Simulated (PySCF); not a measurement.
# AlH3Cl− (SMILES [AlH3-][Cl]): QCISD(T)/STO-3G

What is the energy change on altering one bond length of AlH3Cl− at QCISD(T)/STO-3G? 

The calculation is run with PySCF 2.14.0.

12 further runs of the same task are left out: 1 that didn't finish, 11 set aside as unsound or not needed.

**1. The system as given**

AlH3Cl− has 5 atoms, charge -1, and is taken as a singlet. As SMILES, `[AlH3-][Cl]`. The shape comes from GFN2-xTB, which is rough for such elements, and wasn't checked as a minimum.

Bond lengths: Al1–Cl2 2.098 Å, Al1–H3 1.609 Å, Al1–H4 1.608 Å, Al1–H5 1.608 Å. Angles: Cl2–Al1–H3 107.0°, Cl2–Al1–H4 107.0°, Cl2–Al1–H5 107.1°, H3–Al1–H4 111.8°, H3–Al1–H5 111.7°, H4–Al1–H5 111.8°.

**2. The energy at QCISD(T)/STO-3G**

run.py

```python
# [AlH3-][Cl]
from pyscf import gto, scf, cc

system = gto.M(
    atom='''
Al     0.206283    -0.000831    -0.155902
Cl    -2.953113    -0.003987     2.237908
H      0.427248     2.793941    -1.330726
H     -0.302715    -2.090812    -2.302253
H      2.622297    -0.698329     1.550955
''',
    spin=0,
    max_memory=1860,
    charge=-1,
    basis='sto-3g',
    verbose=3,
    unit='bohr',
)

mf = scf.RHF(system)
mf.conv_tol = 1e-10
mf.kernel()
if not mf.converged:
    mf = mf.newton().run(mf.mo_coeff, mf.mo_occ)

mycc = cc.QCISD(mf, frozen=10)
mycc.kernel()
e_t = mycc.qcisd_t()
e_final = mycc.e_tot + e_t
print(f'total energy: {e_final:.8f} hartree')
```

Command:

```sh
$ OMP_NUM_THREADS=1 python run.py
```

What it wrote:

```text
converged SCF energy = -695.309688174912
E(QCISD) = -695.3618788301397  E_corr = -0.05219065522800801
QCISD(T) correction = -0.000294809388738318
total energy: -695.36217364 hartree
```

Wall time 1.1 s (1 thread of Arm Neoverse N1, shared host); peak memory 0.1 GiB.

**3. The distorted shape, same level**

run.py

```python
from pyscf import gto, cc

system = gto.M(
    atom='''
Al       0.085778      -0.296180       0.041819
Cl      -1.586102      -0.297850       1.308569
H        0.226090       1.478490      -0.704190
H       -0.183572      -1.402150      -1.093981
H        1.364278      -0.665280       0.945049
''',
    verbose=3,
    basis='sto-3g',
    charge=-1,
    max_memory=1860,
)

calc0 = system.RHF()
calc0.conv_tol = 1e-10
calc0.kernel()
if not calc0.converged:
    calc0 = calc0.newton().run(calc0.mo_coeff, calc0.mo_occ)

mycc = cc.QCISD(calc0, frozen=10)
mycc.kernel()
e_t = mycc.qcisd_t()
e_final = mycc.e_tot + e_t
print(f'total energy: {e_final:.8f} hartree')
```

Command:

```sh
$ OMP_NUM_THREADS=1 python run.py
```

What it wrote:

```text
converged SCF energy = -695.262479770188
E(QCISD) = -695.3226836977618  E_corr = -0.06020392757348039
QCISD(T) correction = -0.000393623359605553
total energy: -695.32307732 hartree
```

Run time: 1.1 s. Hardware: 1 thread of Arm Neoverse N1, shared host; peak memory 0.12 GiB.

**4. Summary of results**

Level: QCISD(T)/STO-3G, 10 core orbitals frozen.

| quantity | value |
| --- | --- |
| first shape: total energy | -695.36217 Eh |
| first shape: HOMO energy (Hartree–Fock orbitals) | -2.14 eV |
| first shape: LUMO energy (Hartree–Fock orbitals) | 20.19 eV |
| first shape: HOMO–LUMO gap (to an unbound level, set by the basis) | 22.32 eV |
| first shape: correlation energy (10 core orbitals frozen) | -52.5 mEh |
| first shape: (T) correction | -0.29 mEh |
| first shape: T1 diagnostic | 0.006 |
| distorted shape: total energy | -695.32308 Eh |
| distorted shape: HOMO energy (Hartree–Fock orbitals) | -1.23 eV |
| distorted shape: LUMO energy (Hartree–Fock orbitals) | 17.77 eV |
| distorted shape: HOMO–LUMO gap (to an unbound level, set by the basis) | 19.00 eV |
| distorted shape: correlation energy (10 core orbitals frozen) | -60.6 mEh |
| distorted shape: (T) correction | -0.39 mEh |
| distorted shape: T1 diagnostic | 0.009 |
| energy change with the Al1–H3 bond stretched from 1.609 to 1.930 Å | 1.064 eV |

What this shows: With the Al1–H3 bond stretched from 1.609 to 1.930 Å the energy rises by 1.06 eV (25 kcal/mol). The first shape isn't relaxed at this level, so the change isn't measured from a minimum. The minimal basis adds a large error of its own. The triples (first shape) make up 0.6 % of the correlation energy. Mulliken charges (distorted shape) of the mean-field density run from -0.65 on Cl2 to +0.83 on Al1; they depend strongly on the basis. The triples (distorted shape) make up 0.6 % of the correlation energy.
